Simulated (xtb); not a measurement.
xtb was given this input:
```
$ xtb mol.xyz --gfn 1 --chrg -1 --uhf 1 --json

# file mol.xyz
3

S     -0.00035523    -0.00209154     0.10204772
H     -0.03705710     0.97315096    -0.79691824
H      0.04274080    -0.93968637    -0.83584535
```

**Question.** Give the Mulliken partial charges in atom order at the level GFN1-xTB in xtb 6.7.1.

**Answer.** S1 -0.50, H2 -0.25, H3 -0.25. These don't describe a stable anion: the extra electron sits in levels near +5.8 eV, spread over two of them (0.84 and 0.16), and only the small atom-centred basis keeps it on the molecule. The same holds for the total energy.

**Question.** Give the total energy at the level GFN1-xTB.

**Answer.** -4.731192 Ha
